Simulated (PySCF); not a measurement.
**Choosing a basis for TDDFT**

C4H9Cl.
InChI=1S/C4H9Cl/c1-3-4(2)5/h4H,3H2,1-2H3/t4-/m0/s1

TDDFT with PBE0 (PySCF), vertical singlets, core orbitals frozen in the response, spherical d and f functions. Geometry: PBE0-D3(BJ)/def2-SVP, one conformer, isolated molecule.

```
      basis  functions  diffuse  S1 (eV)  S2 (eV)  S3 (eV)  S4 (eV)  S5 (eV)  LUMO (eV)  α (au)
     6-31G*         92       no     7.53     7.58     9.38     9.51     9.63       1.20    52.8
    6-31+G*        112      yes     7.28     7.33     7.71     7.75     8.24       0.44    59.4
   def2-SVP        119       no     7.68     7.76     8.74     8.77     9.53       1.40    53.8
  def2-SVPD        179      yes     7.30     7.35     7.95     7.99     8.61       0.67    65.3
aug-cc-pVDZ        200      yes     7.24     7.28     7.29     7.34     7.78      -0.09    66.4
  def2-TZVP        215       no     7.39     7.44     8.33     8.35     9.03       0.94    62.1
 def2-TZVPD        275      yes     7.16     7.20     7.57     7.60     8.13       0.32    66.6
```

**Question.** Compare the sets with the largest diffuse one.

**Answer.** States are compared by their number. Against the largest diffuse basis here (def2-TZVPD, itself not a converged limit), sets without diffuse functions differ by up to 0.52 eV in S1 and 1.49 eV in S5; the smaller diffuse sets differ by up to 0.14 and 0.48 eV. State by state, the largest deviation of a set without diffuse functions is S1 0.52, S2 0.55, S3 1.82, S4 1.90, S5 1.49 eV. The same number needn't mean the same state in each row. Against def2-TZVPD the polarisability deviates by -21% in 6-31G*, -11% in 6-31+G*, -19% in def2-SVP, -2% in def2-SVPD, 0% in aug-cc-pVDZ, -7% in def2-TZVP. A single + in a Pople set puts diffuse functions on heavy atoms only.

Wall time of the runs with 14 atoms in the input: TDDFT PBE0/6-31G*, 5.9 s; TDDFT PBE0/def2-SVP, 8 s; TDDFT PBE0/6-31+G*, 8.4 s; TDDFT PBE0/aug-cc-pVDZ, 18 s; TDDFT PBE0/def2-TZVP, 19 s; TDDFT PBE0/def2-TZVPD, 29 s; TDDFT PBE0/def2-SVPD, 73 s. They ran on one thread (processor not recorded). Each time covers all that its run computed.
